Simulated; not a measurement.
Wavefunction ladder for `C=C(O)SCF`

Cartesian coordinates in Å:
```
C 1.232 -1.347 -1.065
C 0.483 -0.307 -0.714
O 0.929 0.965 -0.821
S -1.175 -0.532 -0.151
C -1.173 0.556 1.267
F -1.260 1.892 0.903
H 0.884 -2.354 -0.892
H 2.198 -1.190 -1.528
H 0.196 1.581 -0.709
H -0.260 0.429 1.850
H -2.053 0.307 1.861
```

Total charge 0; spin multiplicity 1. All single points use the PBE0-D4/def2-TZVP geometry. It is one conformer, not always the lowest. Frozen core, restricted reference. CBS rows extrapolate triple and quadruple zeta; past MP2 they add the triple-zeta difference.

| basis | HF (Eh) | MP2 corr. |
| --- | --- | --- |
| def2-TZVPP | -688.44158 | -1.15423 |
| def2-QZVPP | -688.46588 | -1.24593 |

Task: Estimate the CCSD correlation energy and the (T) correction in each basis where they were run (hartree).

Result: 
```json
{"basis": "def2-TZVPP", "CCSD corr.": "-1.18968", "(T)": "-0.05059"}
{"basis": "CBS(def2)", "CCSD corr.": "-1.34930", "(T)": "as TZ"}
```

Wall times of runs on this molecule (11 atoms): PBE0-D4/def2-TZVPP single point, 2.3 s; MP2/def2-QZVPP single point, 19 s; PBE0-D4/def2-TZVP relaxation, 26 s. They ran on 4 threads of Intel Xeon Platinum 8488C. The hosts were shared, and the program was a development build.
